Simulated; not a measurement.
System: C₃H₆O₂Si, net charge 0, singlet state. 
Structure (B3LYP-D3(BJ)/def2-TZVP minimum search):
```
C
O 1 1.2111
C 1 1.5262 2 119.52
H 3 1.0931 1 110.08 2 7.91
H 3 1.0994 4 106.78 1 117.21
C 3 1.5059 4 110.74 5 115.79
O 6 1.2051 3 124.03 4 142.42
H 6 1.1079 7 120.57 3 -179.72
Si 1 1.9388 2 119.13 3 179.84
H 9 1.4755 1 108.69 2 -81.36
H 9 1.4786 10 111.40 1 123.12
H 9 1.4804 10 109.90 11 121.99
```
Charge 0, spin multiplicity 1.


Wanted: enthalpy of formation at 298 K (from the atomisation energy, B3LYP-D3(BJ)/def2-TZVP harmonic zero-point and thermal terms from the program, and the atoms' enthalpies of formation in the G2/97 table, which holds older values for B and Si; no spin-orbit terms, and no core term in the frozen-core levels), in eV. Valence correlation only, unless marked. Open shells are spin-unrestricted. Spin-orbit coupling is left out. Non-relativistic unless marked X2C. The coupled-cluster limit lacks core correlation, which all-electron functionals hold. CBS marks a two-point X^-3 extrapolation of the correlation energy; Hartree-Fock from the larger set.

```tsv
level	program	enthalpy of formation at 298 K (eV)	minus last row
HF/6-31G*	unnamed code	12.62	14.70
HF/aug-cc-pV(D+d)Z	unnamed code	12.88	14.96
BHLYP-D4/def2-TZVPD	unnamed code + dftd4	-0.18	1.90
CAM-B3LYP/def2-TZVPD	unnamed code	-2.06	0.02
CCSD/6-31G*	unnamed code	2.89	4.97
X2C-CCSD(T)/cc-pVTZ-DK	unnamed code	-0.58	1.50
CCSD(T)/CBS(cc-pV(T+d)Z,cc-pV(Q+d)Z)	unnamed code	-2.08	0.00
```
